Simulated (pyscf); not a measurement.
•H₂C–Br + hydrogen chloride (HCl) → bromomethane (H₃C–Br) + Cl atom (Cl•) (hydrogen abstraction; doublet surface; Cl–H broken, C–H formed). Structures and frequencies: ωB97X-D3(BJ)/def2-SVP in PySCF. MP2 and CC: frozen core, UHF for open shells. ΔMP2 is the change of the MP2 total energy from the triple- to the quadruple-zeta basis. Energies in kcal/mol from the separated reactants.

```csv
level,barrier,reaction energy
PBE/def2-TZVP,-4.5,+2.1
r²SCAN/def2-TZVP,-1.4,+2.9
PBE0-D3(BJ)/def2-TZVP,-1.3,+0.1
M06-2X/def2-TZVP,1.5,-2.7
ωB97M-D3(BJ)/def2-TZVP,2.9,-1.6
CCSD(T)/def2-TZVPP,4.4,-2.4
CCSD(T)/def2-TZVPP + ΔMP2(QZVPP),4.1,-1.6
```

At PBE, r²SCAN, PBE0-D3(BJ) this geometry lies under the reactants; that is no barrier but a single point on another level's saddle, and it doesn't show where such a level's own saddle lies, if it has one. At PBE, r²SCAN, PBE0-D3(BJ) this geometry lies under the product side: in single points on another level's saddle the reverse barrier vanishes, and the forward threshold there is about the reaction energy. One saddle was located; it need not be the lowest between these sides. The angle at the transferred H is 174°. The CCSD(T) − MP2 part came from the unnamed code, without density fitting, on the same reference. The frozen core leaves the outer d or s,p core shells of the metals and heavy elements correlated in the MP2 and CC values, and def2-TZVPP describes them poorly, which can shift differences by a few kcal/mol. Left out: the spin-orbit lowering of Cl. Elements up to Kr have no core potential and no relativistic terms here.
